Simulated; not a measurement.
Reaction: C3H4 (propa-1,2-diene, SMILES C=C=C) → C3H4 (SMILES C1=CC1)
Each species at its own B3LYP-D3(BJ)/def2-TZVP minimum.

Total energies in hartree. Open shells are spin-unrestricted; no spin-orbit coupling. Correlated methods leave the cores frozen. No relativity.

```tsv
species	HF/cc-pVTZ	CCSD(T)/cc-pVTZ	HF/cc-pVQZ	CCSD(T)/cc-pVQZ	CCSD(T)/cc-pVDZ	CCSDT(Q)/cc-pVDZ
1: C3H4 (SMILES C=C=C)	-115.90585	-116.43320	-115.91336	-116.46652	-116.31406	-116.31602
2: C3H4 (SMILES C1=CC1)	-115.86553	-116.39771	-115.87301	-116.43128	-116.27859	-116.28030
```

Work out the isomerisation energy (enthalpy at 298 K, B3LYP-D3(BJ) rigid-rotor harmonic-oscillator terms) in kJ/mol: take Hartree-Fock from cc-pVQZ, extrapolate the CCSD(T) correlation energy as X^-3 (X = 3, 4), and add CCSDT(Q) - CCSD(T) in cc-pVDZ. The further terms named in the bracket sum to +0.00042 hartree. 1 hartree = 2625.5 kJ/mol.


Species 1: correlation (64·(-0.55316) - 27·(-0.52735))/37 = -0.57199; step -0.00196; E1 = -115.91336 + (-0.57199) + (-0.00196) = -116.48731
Species 2: correlation (64·(-0.55827) - 27·(-0.53218))/37 = -0.57731; step -0.00171; E2 = -115.87301 + (-0.57731) + (-0.00171) = -116.45203
-1·E1 +1·E2 +0.00042 = 0.03570 hartree = 93.7 kJ/mol. From measured enthalpies of formation at 298 K: 22.4 kcal/mol (Active Thermochemical Tables 1.112 (ions: stationary electron), as tabulated in the package chemicals). The calculations leave out spin-orbit terms. The composite differs from it by -0.1 kJ/mol; core, relativistic and spin-orbit terms are not in it.
